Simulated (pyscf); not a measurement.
Routes from H₃C–SiH₂–Cl + H atom (H•)

Candidate steps break at most two bonds and form at most two. Each was searched with GFN2-xTB (tblite) first. Structures and frequencies: ωB97X-D3(BJ)/def2-SVP in PySCF. MP2 and CC: frozen core, UHF for open shells. ΔMP2 is the change of the MP2 total energy from the triple- to the quadruple-zeta basis. Energies: CCSD(T)/def2-TZVPP + ΔMP2(QZVPP), kcal/mol, from the separated reactants, doublet surface; ΔG‡ with ideal gas, 1 atm, RRHO with modes under 100 cm⁻¹ raised to 100, one conformer, R ln 2 for chiral ones without a mode under 150 cm⁻¹.

```
products                                type   ΔE‡     ΔE  ΔG‡ 298 K  ΔG‡ 900 K  ν‡ (cm⁻¹)
---------------  ---------------------------  ----  -----  ---------  ---------  ---------
H₃C–SiH₂• + HCl  concerted two-bond exchange  16.8   +7.0       24.4       39.4       400i
CH₄ + •H₂Si–Cl             substitution at C  29.8  -17.1       36.4       49.7      1499i
```

Candidates for which no direct saddle was found, with how the search ended (this doesn't prove that none exists):
- •H₂C–SiH₂–Cl + H₂: saddle found joins the same species on both sides

Under all of these lies the exit to H₃C–SiH•–Cl + H₂ (barrier +4.8 kcal/mol at ωB97M-D3(BJ)). Plain bond fissions and candidates not yet searched are not listed, and one of them may be faster. Each barrier is that of the saddle found; lower ones may exist. The CCSD(T) − MP2 part came from the unnamed code, without density fitting, on the same reference.
